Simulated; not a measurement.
The gradient vanishes at this geometry of fluoromethane.

```xyz
5

C     -0.0658     0.0097     0.0051
F      1.3051    -0.1914    -0.1015
H     -0.3641    -0.1418     1.0438
H     -0.2974     1.0294    -0.3070
H     -0.5778    -0.7059    -0.6405
```
Charge 0, spin multiplicity 1.

### Question
Minimum or saddle, according to B3LYP (VWN5)/def2-TZVP, unrestricted?

### Answer
Minimum. Vibrational wavenumbers (cm⁻¹): 1050, 1193, 1193, 1487, 1493, 1493 (the lowest ones). No other multiplicity that converged ends lower. At this point <S²> = 0.00.
